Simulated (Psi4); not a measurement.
# C2H4N+ (SMILES CC#[NH+]): PBE/3-21G (sweep point 2)

What is the vertical ionisation energy of C2H4N+ at PBE/3-21G (sweep point 2)? 

The results are computed with Psi4 1.11.

**1. Starting point**

The species is C2H4N+ (7 atoms), typed as a singlet with charge +1. As SMILES, `CC#[NH+]`. Geometry: relaxed at GFN2-xTB.

Bond lengths: C1–C2 1.386 Å, C2–N3 1.148 Å, C1–H4 1.095 Å, C1–H5 1.095 Å, C1–H6 1.095 Å, N3–H7 1.002 Å. Angles: C1–C2–N3 179.8°, C2–C1–H4 110.0°, C2–C1–H5 110.2°, C2–C1–H6 110.2°, C2–N3–H7 179.6°, H4–C1–H5 108.8°, H4–C1–H6 108.8°, H5–C1–H6 108.8°.

**2. The energy at PBE/3-21G (sweep point 2)**

input.inp reads:

```
memory 1.6 GB

molecule {
  1 1
  C     -0.685640     0.519420    -0.277750
  C      0.367920    -0.273690     0.149730
  N      1.239250    -0.933880     0.500800
  H     -1.494910    -0.109310    -0.664790
  H     -0.352000     1.194970    -1.072680
  H     -1.070300     1.117170     0.555560
  H      1.995680    -1.514690     0.809120
  units angstrom
  symmetry c1
}

set {
  basis 3-21G
  reference rks
  puream true
  scf_type pk
  dft_radial_points 99
  dft_spherical_points 590
}

energy("pbe")
```

The run is started by

```console
$ psi4 -i input.inp -o input.out -n 1
```

input.out:

```text
Psi4 1.11 release

   => Loading Basis Set <=

    Name: 3-21G
    Role: ORBITAL
    Keyword: BASIS

         ---------------------------------------------------------
                                   SCF
                              RKS Reference
                        1 Threads,   1525 MiB Core
         ---------------------------------------------------------

  ==> Geometry <==

    Molecular point group: c1
    Full point group: C1

    Geometry (in Angstrom), charge = 1, multiplicity = 1:

       Center              X                  Y                   Z               Mass
    ------------   -----------------  -----------------  -----------------  -----------------
         C           -0.985678449913     0.743876917180    -0.399098122170    12.000000000000
         C            0.067881550087    -0.049233082820     0.028381877830    12.000000000000
         N            0.939211550087    -0.709423082820     0.379451877830    14.003074004430
         H           -1.794948449913     0.115146917180    -0.786138122170     1.007825032230
         H           -0.652038449913     1.419426917180    -1.194028122170     1.007825032230
         H           -1.370338449913     1.341626917180     0.434211877830     1.007825032230
         H            1.695641550087    -1.290233082820     0.687771877830     1.007825032230

  Running in c1 symmetry.

  Rotational constants: A =      5.27045  B =      0.29653  C =      0.29653 [cm^-1]
  Rotational constants: A = 158004.02316  B =   8889.87618  C =   8889.79997 [MHz]
  Nuclear repulsion =   66.184252515091089

  Charge       = 1
  Multiplicity = 1
  Electrons    = 22
  Nalpha       = 11
  Nbeta        = 11

  ==> Algorithm <==

  SCF Algorithm Type is PK.
  DIIS enabled.
  MOM disabled.
  Fractional occupation disabled.
  Guess Type is SAD.
  Energy threshold   = 1.00e-06
  Density threshold  = 1.00e-06
  Integral threshold = 1.00e-12

  ==> Primary Basis <==

[... 53 lines left out ...]
    Weights Tolerance      =       1.00E-15
[... 47 lines left out ...]
                        Total Energy        Delta E     RMS |[F,P]|
[... 1 line left out ...]
   @RKS iter SAD:  -132.16078065810453   -1.32161e+02   0.00000e+00
   @RKS iter   1:  -132.04178476821139    1.18996e-01   1.53052e-02 DIIS/ADIIS
   @RKS iter   2:  -131.97903015648552    6.27546e-02   1.78883e-02 DIIS/ADIIS
   @RKS iter   3:  -132.14743930826563   -1.68409e-01   6.31181e-03 DIIS/ADIIS
   @RKS iter   4:  -132.16783365033797   -2.03943e-02   2.22510e-03 DIIS/ADIIS
   @RKS iter   5:  -132.17042488507963   -2.59123e-03   2.52995e-04 DIIS/ADIIS
   @RKS iter   6:  -132.17046305606206   -3.81710e-05   8.09647e-05 DIIS
   @RKS iter   7:  -132.17046854013819   -5.48408e-06   4.37804e-06 DIIS
   @RKS iter   8:  -132.17046855092875   -1.07906e-08   1.39198e-06 DIIS
   @RKS iter   9:  -132.17046855209529   -1.16654e-09   1.83031e-08 DIIS
  Energy and wave function converged.
[... 1 line left out ...]
  ==> Post-Iterations <==

   Electrons on quadrature grid:
      Ntotal   =   22.0000000012 ; deviation = 1.225e-09

    Orbital Energies [Eh]
    ---------------------

    Doubly Occupied:

       1A    -14.257506     2A    -10.214178     3A    -10.099766
       4A     -1.170798     5A     -0.970172     6A     -0.861116
       7A     -0.697685     8A     -0.666956     9A     -0.666899
      10A     -0.580995    11A     -0.580983

    Virtual:

      12A     -0.285741    13A     -0.285675    14A     -0.161024
      15A     -0.097739    16A     -0.049580    17A     -0.049346
      18A     -0.035995    19A      0.137480    20A      0.343992
[... 4 lines of this table left out ...]
      33A      1.337783    34A      1.733747    35A      2.633650

    Final Occupation by Irrep:
              A
    DOCC [    11 ]
    NA   [    11 ]
    NB   [    11 ]

  @RKS Final Energy:  -132.17046855209529

   => Energetics <=

    Nuclear Repulsion Energy =             66.1842525150910888
    One-Electron Energy =                -301.8242127605238352
    Two-Electron Energy =                 122.1328431981883824
    DFT Exchange-Correlation Energy =     -18.6633515048509295
    Empirical Dispersion Energy =           0.0000000000000000
    VV10 Nonlocal Energy =                  0.0000000000000000
    Total Energy =                       -132.1704685520952864

Computation Completed

Properties will be evaluated at   0.000000,   0.000000,   0.000000 [a0]

Properties computed using the SCF density matrix

 Multipole Moments:

 ------------------------------------------------------------------------------------
     Multipole            Electronic (a.u.)      Nuclear  (a.u.)        Total (a.u.)
 ------------------------------------------------------------------------------------

 L = 1.  Multiply by 2.5417464519 to convert [e a0] to [Debye]
 Dipole X            :          2.1865564           -1.9917418            0.1948146
 Dipole Y            :         -1.6445653            1.4888568           -0.1557085
 Dipole Z            :          0.8864067           -0.8056220            0.0807847
 Magnitude           :                                                    0.2621527

 ------------------------------------------------------------------------------------

	total time  =          3 seconds =       0.05 minutes

    Psi4 run time: 0:00:03.18
```

It took 3.9 s on 1 thread of AMD EPYC 9R45 (Zen 5), shared host; peak memory 0.57 GiB.

**3. Doublet [C2H4N]2+ at the same level**

c2h4n.in reads:

```
memory 1600 mb

molecule molecule1 {
  2 2
  C     -0.685640     0.519420    -0.277750
  C      0.367920    -0.273690     0.149730
  N      1.239250    -0.933880     0.500800
  H     -1.494910    -0.109310    -0.664790
  H     -0.352000     1.194970    -1.072680
  H     -1.070300     1.117170     0.555560
  H      1.995680    -1.514690     0.809120
  units angstrom
  symmetry c1
}

set reference uks
set puream true
set scf_type pk
set dft_radial_points 99
set dft_spherical_points 590
set maxiter 150

energy("pbe/3-21G")
print_variables()
```

The run is started by

```console
$ psi4 -n 1 c2h4n.in c2h4n.out
```

c2h4n.out:

```text
Psi4 1.11 release

   => Loading Basis Set <=

    Name: 3-21G
    Role: ORBITAL
    Keyword: BASIS

         ---------------------------------------------------------
                                   SCF
                              UKS Reference
                        1 Threads,   1525 MiB Core
         ---------------------------------------------------------

  ==> Geometry <==

    Molecular point group: c1
    Full point group: C1

    Geometry (in Angstrom), charge = 2, multiplicity = 2:

       Center              X                  Y                   Z               Mass
    ------------   -----------------  -----------------  -----------------  -----------------
         C           -0.985678449913     0.743876917180    -0.399098122170    12.000000000000
         C            0.067881550087    -0.049233082820     0.028381877830    12.000000000000
         N            0.939211550087    -0.709423082820     0.379451877830    14.003074004430
         H           -1.794948449913     0.115146917180    -0.786138122170     1.007825032230
         H           -0.652038449913     1.419426917180    -1.194028122170     1.007825032230
         H           -1.370338449913     1.341626917180     0.434211877830     1.007825032230
         H            1.695641550087    -1.290233082820     0.687771877830     1.007825032230

  Running in c1 symmetry.

  Rotational constants: A =      5.27045  B =      0.29653  C =      0.29653 [cm^-1]
  Rotational constants: A = 158004.02316  B =   8889.87618  C =   8889.79997 [MHz]
  Nuclear repulsion =   66.184252515091089

  Charge       = 2
  Multiplicity = 2
  Electrons    = 21
  Nalpha       = 11
  Nbeta        = 10

  ==> Algorithm <==

  SCF Algorithm Type is PK.
  DIIS enabled.
  MOM disabled.
  Fractional occupation disabled.
  Guess Type is SAD.
  Energy threshold   = 1.00e-06
  Density threshold  = 1.00e-06
  Integral threshold = 1.00e-12

  ==> Primary Basis <==

[... 53 lines left out ...]
    Weights Tolerance      =       1.00E-15
[... 50 lines left out ...]
   @UKS iter   1:  -131.33903424312072    8.21746e-01   1.19896e-02 ADIIS/DIIS
[... 2 lines left out ...]
   @UKS iter   4:  -131.39368975701629    1.92941e-02   8.52839e-03 ADIIS/DIIS
[... 2 lines left out ...]
   @UKS iter   7:  -131.44237858016183   -2.45971e-03   7.03678e-04 ADIIS/DIIS
[... 2 lines left out ...]
   @UKS iter  10:  -131.44291260881226   -1.94716e-05   3.79842e-05 DIIS
[... 2 lines left out ...]
   @UKS iter  13:  -131.44291403431541   -1.58779e-07   1.14557e-05 DIIS
[... 2 lines left out ...]
   @UKS iter  16:  -131.44291422802070   -2.11227e-08   2.72233e-07 DIIS
[... 10 lines left out ...]
   @S^2 Expected:                7.500000000E-01
[... 2 lines left out ...]
   @S   Observed:                5.000000000E-01
[... 46 lines left out ...]
    Nuclear Repulsion Energy =             66.1842525150910888
[... 2 lines left out ...]
    DFT Exchange-Correlation Energy =     -18.2777448623563714
[... 2 lines left out ...]
    Total Energy =                       -131.4429142280206975
[... 12 lines left out ...]
Properties will be evaluated at   0.000000,   0.000000,   0.000000 [a0]

Properties computed using the SCF density matrix

 Multipole Moments:

 ------------------------------------------------------------------------------------
     Multipole            Electronic (a.u.)      Nuclear  (a.u.)        Total (a.u.)
 ------------------------------------------------------------------------------------

 L = 1.  Multiply by 2.5417464519 to convert [e a0] to [Debye]
 Dipole X            :          1.6627683           -1.9917418           -0.3289734
 Dipole Y            :         -1.3631093            1.4888568            0.1257475
 Dipole Z            :          0.6694564           -0.8056220           -0.1361656
 Magnitude           :                                                    0.3775937

 ------------------------------------------------------------------------------------

	total time  =          7 seconds =       0.12 minutes

  Variable Map:
  ----------------------------------------------------------------------------
  "CURRENT ENERGY"              =>    -131.442914228021
  "CURRENT REFERENCE ENERGY"    =>    -131.442914228021
  "DD SOLVATION ENERGY"         =>       0.000000000000
  "DFT FUNCTIONAL TOTAL ENERGY" =>    -131.442914228021
  "DFT TOTAL ENERGY"            =>    -131.442914228021
  "DFT VV10 ENERGY"             =>       0.000000000000
  "DFT XC ENERGY"               =>     -18.277744862356
  "GRID ELECTRONS ALPHA"        =>      10.999999995206
  "GRID ELECTRONS BETA"         =>       9.999999967299
  "GRID ELECTRONS TOTAL"        =>      20.999999962504
  "NUCLEAR REPULSION ENERGY"    =>      66.184252515091
  "ONE-ELECTRON ENERGY"         =>    -294.544202234847
  "PCM POLARIZATION ENERGY"     =>       0.000000000000
  "PE ENERGY"                   =>       0.000000000000
  "SCF ITERATION ENERGY"        =>    -131.442914228021
  "SCF ITERATIONS"              =>      16.000000000000
  "SCF TOTAL ENERGY"            =>    -131.442914228021
  "TWO-ELECTRON ENERGY"         =>     115.194780354091
  "XC GRID RADIAL POINTS"       =>      99.000000000000
  "XC GRID SPHERICAL POINTS"    =>     590.000000000000
  "XC GRID TOTAL POINTS"        =>  385048.000000000000

  Array Variable Map:
  ----------------------------------------------------------------------------
  "CURRENT DIPOLE"              =>      -0.328973446774 ... -0.136165590280 1 by 3
  "SCF DIPOLE"                  =>      -0.328973446774 ... -0.136165590280 1 by 3
  "SCF TOTAL ENERGIES"          =>    -132.160780658105 ... -131.442914228021 1 by 17

    Psi4 run time: 0:00:07.41
```

It took 8.1 s on 1 thread of AMD EPYC 9R45 (Zen 5), shared host; peak memory 0.57 GiB.

**4. Summary of results**

At PBE/3-21G (sweep point 2):

| quantity | value |
| --- | --- |
| singlet C2H4N+: total energy | -132.17047 Eh |
| singlet C2H4N+: HOMO energy | -15.81 eV |
| singlet C2H4N+: LUMO energy | -7.78 eV |
| singlet C2H4N+: HOMO–LUMO gap | 8.03 eV |
| doublet [C2H4N]2+: total energy | -131.44291 Eh |
| doublet [C2H4N]2+: HOMO energy (highest over α and β) | -23.86 eV |
| doublet [C2H4N]2+: LUMO energy (lowest over α and β) | -23.76 eV |
| doublet [C2H4N]2+: ⟨S²⟩ | 0.756 |
| vertical ionisation energy (to the doublet dication) | 19.798 eV |

What this shows: Removing an electron at fixed nuclei costs 19.80 eV (457 kcal/mol). The negative HOMO energy of the first species, 15.81 eV, lies 3.99 eV below that difference.
